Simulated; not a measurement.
A set of cells, compared by their volume per atom.

Cell A: IrW (CsCl type, Pm-3m), 2 atoms in the cell; this is a structure built by hand that this text hasn't matched to a measured one; spin state with PBE: run without spin, k-point mesh 16×16×16 on the run's own vectors.
```yaml
crystal:
  lattice:
    - [3.15422, 0.00000, 0.00000]
    - [0.00000, 3.15422, 0.00000]
    - [0.00000, 0.00000, 3.15422]
  atoms:
    - { symbol: Ir, position: [0.00000, 0.00000, 0.00000] }
    - { symbol: W, position: [0.50000, 0.50000, 0.50000] }
```

Cell B: IrW (P4/mmm), 2 atoms in the cell; this is a structure built by hand that this text hasn't matched to a measured one; spin state with PBE: run without spin, k-point mesh 18×18×12 on the run's own vectors.
```
IrW
1.0
    2.77596     0.00000     0.00000
    0.00000     2.77596     0.00000
    0.00000     0.00000     3.93395
Ir W
1 1
Direct
  0.00000   0.00000   0.00000
  0.50000   0.50000   0.50000
```

Cell C: IrW (Pmma), 4 atoms in the cell; this is a structure built by hand that this text hasn't matched to a measured one; spin state with PBE: run without spin, k-point mesh 16×12×12 on the run's own vectors.
```
CELL_PARAMETERS angstrom
      0.00000    -2.78346     0.00000
     -4.48358     0.00000     0.00000
      0.00000     0.00000    -4.85640
ATOMIC_POSITIONS crystal
  Ir 0.00000 0.75000 0.17665
  Ir 0.00000 0.25000 0.82335
  W  0.50000 0.75000 0.67247
  W  0.50000 0.25000 0.32753
```

Cell D: IrW (rock salt, Fm-3m), 2 atoms in the cell; this is a structure built by hand that this text hasn't matched to a measured one; spin state with PBE: run without spin, k-point mesh 16×16×16 on the run's own vectors.
```xyz
2
Lattice="0.0000 2.6012 2.6012 2.6012 0.0000 2.6012 2.6012 2.6012 0.0000" Properties=species:S:1:pos:R:3 pbc="T T T"
Ir     0.0000     0.0000     0.0000
W      2.6012     2.6012     2.6012
```

Computed with an electronic-structure code (plane waves, PAW), the program's default PAW set. Each column's cells are at rest at that level. Cells are local rest points, mostly with their start's symmetry. The meshes named are those of the closing points.

Values (Å³):

```tsv
system	PBE
A	15.69
B	15.16
C	15.15
D	17.60
```

With PBE the value is lowest for C and highest for D.

The program is a code for electronic structure.
